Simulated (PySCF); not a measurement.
Identify the compound

An unknown has the formula C₂HClO. Its calculated NMR data are:

¹H NMR (300 MHz, computed): δ 4.63 (s, 1H).

¹³C{¹H} NMR (computed): δ 214.4 (C), 40.8 (CH).

[PySCF 2.14: B97-2/pcSseg-2 with gauge-including orbitals; PBE0-D3(BJ)/def2-TZVP structure; in vacuum; no relativistic terms; a single conformation]

References, each an isolated molecule treated in the same way: TMS for ¹H and ¹³C.

Q: What is the structure?

A: 
- Rings plus π bonds: 2 (no ring in the answer).
- 2 carbon signals for 2 carbons: no two carbons are equivalent.
- Carbon types of the structure: 1 × C, 1 × CH, which accounts for all hydrogens.
- δC 214.4: central carbon of a ketene.
- δC 40.8: terminal carbon of a ketene.
- δH 4.63: hydrogen on a terminal carbon of a ketene.

The compound is `O=C=CCl`.

Carbons that carry Cl, above all several Cl atoms, come out too deshielded, partly because spin–orbit coupling is missing. Shifts are as computed. Against solution values, carbons near 30 ppm lie about +3 ppm off and those near 130 ppm about +7 ppm; carbons on Cl a further +5 ppm. Of 1211 compounds with measured shifts, 218 miss one by over three times the rms of a fit or turn the order of signals round; such compounds aren't used in these exercises.

Time and hardware: the B97-2/pcSseg-2 NMR shielding run behind this (5 atoms in its input) needed 7.3 s of wall time on one thread of Arm Neoverse V1, with a peak memory of 0.68 GiB. The host was shared with other jobs.
